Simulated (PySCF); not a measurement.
Ethyl vinyl ether, C₄H₈O.
Numbering: `[CH2:1]=[CH:2][O:3][CH2:4][CH3:5]` (hydrogens: H6, H7 on C1; H8 on C2; H9, H10 on C4; H11, H12, H13 on C5)

Torsions of this conformer, `[CH2:1]=[CH:2][O:3][CH2:4][CH3:5]`: C1–C2–O3–C4 0°, C2–O3–C4–C5 180°.

The closed-shell ground state was solved at several levels (PySCF, density fitting, gas phase, non-relativistic). One conformer (not necessarily the lowest) at the GFN2-xTB geometry, without solvent, vibrations or thermal averaging.

```csv
level,basis functions,total energy (Eh),HOMO (eV),LUMO (eV),gap (eV),dipole (D)
B3LYP/pcJ-1,215,-232.4511,-6.46,0.82,7.28,1.00
CAM-B3LYP/def2-SVPD,167,-232.1554,-8.11,1.42,9.53,1.04
PBE0/pcSseg-1,125,-232.1290,-6.70,1.07,7.77,1.02
```

(1) What might PBE0/def2-SVPD (167 basis functions) give for the same quantities?

(2) Over all these levels, which gives the widest orbital gap and which the narrowest?

(3) How far do the dipole and the HOMO energy spread over the levels?

## Answers

(1) Total energy -232.0001 Eh, HOMO -6.76 eV, LUMO 0.82 eV, gap 7.58 eV, dipole 1.02 D.

(2) CAM-B3LYP/def2-SVPD (range-separated hybrid) has the widest, 9.53 eV, and B3LYP/pcJ-1 (global hybrid, 20 % exact exchange) the narrowest, 7.28 eV. Functional and basis both differ between the two, so the spread mixes both effects.

(3) The dipole runs from 1.00 to 1.04 D (mean 1.02 D) and the HOMO from -8.11 to -6.46 eV.

Wall times with 13 atoms in the input: B3LYP/pcJ-1 indirect spin-spin coupling, 25 s; TDDFT CAM-B3LYP/def2-SVPD, 25 s; PBE0/pcSseg-1 NMR shielding, 26 s; TDDFT PBE0/def2-SVPD, 36 s. They ran on one thread of Intel Xeon at 2.5 GHz (where recorded). Each time covers all that its run computed. Some hosts were shared with other jobs, which can slow a run.
